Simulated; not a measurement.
1T (CdI2-type) SnSe₂ was calculated with LDA (plane waves, PAW).

Rigid layers of the crystal as relaxed at this level are moved apart or together:

```json
[
 {"run": "1", "k mesh": "12×12×6", "layer repeat (Å)": "5.84", "energy against free layers (meV/Å²)": "-13.55", "gap on the mesh (eV)": "0.104"},
 {"run": "2", "k mesh": "12×12×6", "layer repeat (Å)": "5.99", "energy against free layers (meV/Å²)": "-13.43", "gap on the mesh (eV)": "0.284"},
 {"run": "3", "k mesh": "12×12×6", "layer repeat (Å)": "6.14", "energy against free layers (meV/Å²)": "-12.70", "gap on the mesh (eV)": "0.457"},
 {"run": "4", "k mesh": "12×12×6", "layer repeat (Å)": "6.34", "energy against free layers (meV/Å²)": "-11.20", "gap on the mesh (eV)": "0.542"},
 {"run": "5", "k mesh": "12×12×6", "layer repeat (Å)": "6.64", "energy against free layers (meV/Å²)": "-8.56", "gap on the mesh (eV)": "0.566"},
 {"run": "6", "k mesh": "12×12×6", "layer repeat (Å)": "7.14", "energy against free layers (meV/Å²)": "-4.74", "gap on the mesh (eV)": "0.601"},
 {"run": "7", "k mesh": "12×12×4", "layer repeat (Å)": "8.14", "energy against free layers (meV/Å²)": "-1.02", "gap on the mesh (eV)": "0.675"},
 {"run": "8", "k mesh": "12×12×4", "layer repeat (Å)": "10.14", "energy against free layers (meV/Å²)": "0.04", "gap on the mesh (eV)": "0.705"}
]
```

The lowest energy of these points lies at a layer repeat of 5.84 Å, the shortest one run. The stress along the stacking axis changes sign between 5.84 and 5.99 Å, so the minimum of the curve lies between these two.

Spin–orbit coupling is not included.

Note: the cell comes from a level without a dispersion term, which matters for the spacing of layers, chains or molecules.
